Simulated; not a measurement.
Input:

Input:
```yaml
crystal:
  periodic: [false, false, false]
  atoms:
    - {symbol: N, position_ang: [-0.00063421, 0.00096609, 0.34015201]}
    - {symbol: C, position_ang: [-0.00079430, 1.43277720, -0.10735190]}
    - {symbol: C, position_ang: [1.24176433, -0.71596738, -0.09893236]}
    - {symbol: C, position_ang: [-1.24039234, -0.71768981, -0.10355541]}
    - {symbol: H, position_ang: [0.00121791, 1.45064790, -1.19438303]}
    - {symbol: H, position_ang: [0.89006992, 1.92223033, 0.27736210]}
    - {symbol: H, position_ang: [-0.89376383, 1.92099248, 0.27403969]}
    - {symbol: H, position_ang: [1.26194830, -0.72952092, -1.18584036]}
    - {symbol: H, position_ang: [1.21818719, -1.73118392, 0.28835021]}
    - {symbol: H, position_ang: [2.10904024, -0.18572320, 0.28562181]}
    - {symbol: H, position_ang: [-1.25650860, -0.73126855, -1.19053101]}
    - {symbol: H, position_ang: [-2.10982976, -0.18865079, 0.27776411]}
    - {symbol: H, position_ang: [-1.21684906, -1.73287366, 0.28381492]}
    - {symbol: H, position_ang: [-0.00253901, 0.00386768, 1.36177551]}
basis:
  gaussian:
    orbitals: def2-TZVPD
hamiltonian:
  xc: {name: B3LYP}
total_charge: 1
output: {forces: true}
```

Q: Predict the final energy.

A: -174.91798 Eh (B3LYP/def2-TZVPD). The basis has 238 functions.

It need not be the lowest isomer of its formula.
